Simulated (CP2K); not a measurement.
# PM6 run of AlNH2Cl (SMILES [NH2][Al][Cl])

Aim: the vertical doublet–quartet gap of AlNH2Cl at PM6, from 2 runs. 

Program for the calculation: CP2K 2026.2.

4 further runs of the same task are left out: 2 that didn't finish, 2 set aside as unsound or not needed. Runs told in other sessions of the task aren't counted.

## 1. The molecule

AlNH2Cl: 5 atoms, total charge 0, spin state doublet. SMILES: `[NH2][Al][Cl]`. Geometry: relaxed at PBE0-D4/def2-TZVP. This is one conformer, not always the lowest.

Bond lengths: N1–Al2 1.765 Å, Al2–Cl3 2.116 Å, N1–H4 1.007 Å, N1–H5 1.009 Å. Angles: N1–Al2–Cl3 116.7°, Al2–N1–H4 124.9°, Al2–N1–H5 124.1°, H4–N1–H5 111.0°.

## 2. A single-point energy at PM6

molecule.inp

```
&GLOBAL
 PROJECT molecule
 RUN_TYPE ENERGY
 PRINT_LEVEL MEDIUM
&END GLOBAL

&FORCE_EVAL
 METHOD QS
 &DFT
  CHARGE 0
  MULTIPLICITY 2
  UKS T
  # Quickstep
  &QS
   METHOD PM6
   EPS_DEFAULT 1.0E-10
   &SE
    &COULOMB
     CUTOFF [angstrom] 50
     RC_RANGE [angstrom] 0
    &END COULOMB
    &EXCHANGE
     CUTOFF [angstrom] 50
     RC_RANGE [angstrom] 0
    &END EXCHANGE
   &END SE
  &END QS
  # cluster boundary conditions
  &POISSON
   PERIODIC NONE
   POISSON_SOLVER ANALYTIC
  &END POISSON
  &SCF
   SCF_GUESS ATOMIC
   EPS_SCF 1.0E-07
   MAX_SCF 150
   ADDED_MOS 8
   &DIAGONALIZATION
    ALGORITHM STANDARD
   &END DIAGONALIZATION
   &MIXING
    METHOD DIRECT_P_MIXING
    ALPHA 0.4
   &END MIXING
  &END SCF
  &PRINT
   &MOMENTS
    PERIODIC F
    REFERENCE COM
    MAX_MOMENT 1
   &END MOMENTS
   &MO ON
    ENERGIES T
    OCCUPATION_NUMBERS T
    NDIGITS 6
    &EACH
     QS_SCF 0
    &END EACH
    ADD_LAST NUMERIC
   &END MO
   &HIRSHFELD OFF
   &END HIRSHFELD
  &END PRINT
 &END DFT
 # structure
 &SUBSYS
  # vacuum box
  &CELL
   ABC [angstrom] 13.2 12.8 12.3
   PERIODIC NONE
  &END CELL
  &COORD
   N      5.743900     7.124900     6.001400
   Al     6.695900     6.371600     7.282500
   Cl     8.200300     5.013500     6.674200
   H      4.999700     7.786500     6.149900
   H      5.876700     6.945900     5.017500
  &END COORD
 &END SUBSYS
&END FORCE_EVAL
```

Launch:

```console
OMP_NUM_THREADS=1 cp2k.psmp -i molecule.inp -o molecule.out
```

What it wrote:

```text
CP2K| version string:                                       CP2K version 2026.2
[...]
 GLOBAL| Method name                                                        CP2K
[...]
 GLOBAL| Run type                                                         ENERGY
[...]
                             - Atoms:                                          5
[...]
                             - Spherical basis functions:                     24
[...]
 Number of electrons:                                                          9
[...]
     1 P_Mix/Diag. 0.40E+00    0.0     0.51449443       -15.6099793637 -1.56E+01
[...]
    20 DIIS/Diag.  0.39E-07    0.0     0.00000006       -18.8552945920 -2.49E-14
  *** SCF run converged in    20 steps ***
  Core-core repulsion energy [eV]:                            554.74609983556479
  Core Hamiltonian energy [eV]:                              -837.48714225521519
  Two-electron integral energy [eV]:                         -460.67523290406325
  Electronic energy [eV]:                                   -1067.82475870724693
  Total energy [eV]:                                         -513.07865887168214
  Atomic reference energy [eV]:                               512.53975530614059
  Heat of formation [kcal/mol]:                               -12.42741243457158
[...]
 SE_DIPOLE| Moment [Debye]          2.49195633      -2.20430875      -0.30873702
 SE_DIPOLE| Derivative [a.u.]       0.00000000       0.00000000       0.00000000
 ENERGY| Total FORCE_EVAL ( QS ) energy [hartree]            -18.855294592011763
[...]
```

Run time: 0.78 s. Hardware: 1 thread of Intel Xeon 6975P-C (Granite Rapids), shared host; peak memory 0.19 GiB.

## 3. The quartet at the same level

molecule.inp

```
&FORCE_EVAL
  METHOD Quickstep
  &DFT
    CHARGE 0
    MULTIPLICITY 4
    UKS T
    &QS
      METHOD PM6
      EPS_DEFAULT 1.0E-10
      &SE
        &COULOMB
          CUTOFF [angstrom] 50
          RC_RANGE [angstrom] 0
        &END
        &EXCHANGE
          CUTOFF [angstrom] 50
          RC_RANGE [angstrom] 0
        &END
      &END
    &END
    # cluster boundary conditions
    &POISSON
      PERIODIC NONE
      POISSON_SOLVER ANALYTIC
    &END
    &SCF
      SCF_GUESS ATOMIC
      EPS_SCF 1.0E-07
      MAX_SCF 150
      ADDED_MOS 8
      &DIAGONALIZATION
        ALGORITHM STANDARD
      &END
      &MIXING
        METHOD DIRECT_P_MIXING
        ALPHA 0.4
      &END
    &END
    &PRINT
      &MOMENTS
        PERIODIC F
        REFERENCE COM
        MAX_MOMENT 1
      &END
      &MO ON
        ENERGIES T
        OCCUPATION_NUMBERS T
        NDIGITS 6
        &EACH
          QS_SCF 0
        &END
        ADD_LAST NUMERIC
      &END
      &HIRSHFELD OFF
      &END
    &END
  &END
  # structure
  &SUBSYS
    # box in angstrom
    &CELL
      ABC [angstrom] 13.2 12.8 12.3
      PERIODIC NONE
    &END
    &COORD
      N      5.743900     7.124900     6.001400
      Al     6.695900     6.371600     7.282500
      Cl     8.200300     5.013500     6.674200
      H      4.999700     7.786500     6.149900
      H      5.876700     6.945900     5.017500
    &END
  &END
&END
&GLOBAL
  PROJECT molecule
  RUN_TYPE ENERGY
  PRINT_LEVEL MEDIUM
&END
```

Launch:

```console
OMP_NUM_THREADS=1 cp2k.psmp -i molecule.inp -o molecule.out
```

What it wrote:

```text
CP2K| version string:                                       CP2K version 2026.2
[...]
 GLOBAL| Method name                                                        CP2K
[...]
 GLOBAL| Run type                                                         ENERGY
[...]
                             - Atoms:                                          5
[...]
                             - Spherical basis functions:                     24
[...]
 Number of electrons:                                                         10
[...]
     1 P_Mix/Diag. 0.40E+00    0.0     0.51450791       -15.6099793637 -1.56E+01
[...]
    35 DIIS/Diag.  0.87E-07    0.0     0.00000007       -18.6880675908 -2.49E-14
  *** SCF run converged in    35 steps ***
  Core-core repulsion energy [eV]:                            554.74609983556479
  Core Hamiltonian energy [eV]:                              -810.97425333697106
  Two-electron integral energy [eV]:                         -504.60005449887649
  Electronic energy [eV]:                                   -1063.27428058640930
  Total energy [eV]:                                         -508.52818075084451
  Atomic reference energy [eV]:                               512.53975530614059
  Heat of formation [kcal/mol]:                                92.50911424311505
[...]
 SE_DIPOLE| Moment [Debye]          2.31308433      -2.04062747      -0.18406426
 SE_DIPOLE| Derivative [a.u.]       0.00000000       0.00000000       0.00000000
 ENERGY| Total FORCE_EVAL ( QS ) energy [hartree]            -18.688067590811631
[...]
```

Run time: 0.8 s. Hardware: 1 thread of Intel Xeon 6975P-C (Granite Rapids), shared host; peak memory 0.19 GiB.

## 4. What came out

Level: PM6.

| quantity | value |
| --- | --- |
| doublet: total energy | -18.85529 Eh |
| doublet: dipole moment | 3.34 D |
| doublet: HOMO energy (highest over α and β) | -8.47 eV |
| doublet: LUMO energy (lowest over α and β) | -1.03 eV |
| doublet: heat of formation | -12.4 kcal/mol |
| quartet: total energy | -18.68807 Eh |
| quartet: dipole moment | 3.09 D |
| quartet: HOMO energy (highest over α and β) | -4.96 eV |
| quartet: LUMO energy (lowest over α and β) | -1.53 eV |
| quartet: heat of formation | 92.5 kcal/mol |
| vertical energy of the quartet above the doublet | 4.550 eV |

At this shape the quartet lies 4.55 eV (105 kcal/mol) above the doublet.
